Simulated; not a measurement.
A small benchmark: atomisation enthalpy at 298 K

10 molecules, all hydrocarbons; the atomisation enthalpy at 298 K in kJ/mol, computed less measured. Shapes, held fixed at every level: PBE0-D4/def2-TZVP. Flexible molecules stand in one conformer, not always the lowest. Thermal terms are harmonic and unscaled (PBE0-D4/def2-TZVP); the spin-orbit lowering of the free atoms is taken from their spectra. Programs: an electronic-structure code. Measured values: Active Thermochemical Tables, CRC Handbook of Chemistry and Physics.

Levels: A = BHLYP-D4/def2-TZVPP; B = CCSD(T)/def2-SVP; C = CCSD(T)/CBS estimate.

```json
{"molecule": "C2H4 (SMILES C=C)", "from tabulated heats": "2253", "A": "-54", "B": "-93", "C": "-5"}
{"molecule": "C3H4 (SMILES C#CC)", "from tabulated heats": "2837", "A": "-90", "B": "-122", "C": "-11"}
{"molecule": "C2H6 (ethane)", "from tabulated heats": "2826", "A": "-47", "B": "-109", "C": "-2"}
{"molecule": "C3H6 (propene)", "from tabulated heats": "3438", "A": "-78", "B": "-136", "C": "-7"}
{"molecule": "C4H6 (2-butyne)", "from tabulated heats": "4030", "A": "-113", "B": "-165", "C": "-16"}
{"molecule": "C4H8 (trans-2-butene)", "from tabulated heats": "4623", "A": "-104", "B": "-179", "C": "-11"}
{"molecule": "C4H10 (butane)", "from tabulated heats": "5173", "A": "-99", "B": "-194", "C": "-6"}
{"molecule": "C6H10 (cyclohexene)", "from tabulated heats": "6486", "A": "-162", "B": "-241", "C": "-18"}
{"molecule": "C6H10 (SMILES CC1CC=CC1)", "from tabulated heats": "6467", "A": "-158", "B": "-235", "C": "-10"}
{"molecule": "C6H10 (1,5-hexadiene)", "from tabulated heats": "6397", "A": "-163", "B": "-249", "C": "-18"}
```

Question: Which level does best on this set, which worst, and which err to one side?

Answer: 
```tsv
level	kind	mean error	mean absolute error	worst case
BHLYP-D4/def2-TZVPP	global hybrid	-106.8	106.8	C6H10 (1,5-hexadiene)
CCSD(T)/def2-SVP	coupled cluster or CI	-172.3	172.3	C6H10 (1,5-hexadiene)
CCSD(T)/CBS estimate	coupled cluster or CI	-10.4	10.4	C6H10 (cyclohexene)
```

On this set CCSD(T)/CBS estimate has the smallest mean absolute error and CCSD(T)/def2-SVP the largest. BHLYP-D4/def2-TZVPP is too low in 10 of 10; CCSD(T)/def2-SVP is too low in 10 of 10; CCSD(T)/CBS estimate is too low in 10 of 10. Heats of the atoms come from ATcT where it has them. The levels differ in basis as well as in method. The tabulated value of C6H10 (SMILES CC1CC=CC1) is in doubt (older tables, estimates, or at odds with other calculations) and kept here. Over the 9 molecules whose values aren't doubted the mean absolute errors are A 101.1; B 165.3; C 10.4. For BHLYP-D4/def2-TZVPP and CCSD(T)/def2-SVP the error tends to grow with the atomisation enthalpy. Correlated wave functions converge slowly with the basis. The CBS estimate extrapolates MP2 from def2-TZVPP and def2-QZVPP and adds CCSD(T) − MP2 in the triple-zeta set, cores frozen. The set is small.

Timing: 49 of the runs behind this (inputs of 6 to 16 atoms) needed 0.35 s to 4.8 min of wall time each (median 6 s), on 2 to 4 threads of AMD EPYC 7R13 or Arm Neoverse V1 (where recorded), plus one NVIDIA H100 GPU for 18 of the runs. Among them: BHLYP-D4/def2-TZVPP single point (10 runs, 6 to 16 atoms), 0.65 to 18 s each on 2 to 4 threads, plus one NVIDIA H100 GPU for 3 of the runs; MP2/def2-QZVPP single point (7 runs, 9 to 16 atoms), 3.2 to 42 s each on 2 to 4 threads, plus one NVIDIA H100 GPU for 4 of the runs; CCSD(T)/def2-TZVPP single point (10 runs, 6 to 16 atoms), 2.7 to 66 s each on 2 to 4 threads, plus one NVIDIA H100 GPU for 4 of the runs; CCSD(T)/def2-QZVPP single point (2 runs, 6 to 8 atoms), 7 s to 4.8 min each on 2 threads, plus one NVIDIA H100 GPU for one of the runs. This isn't a like-for-like benchmark. Some hosts and some GPUs were shared, so the times are rough. The program was a development build.
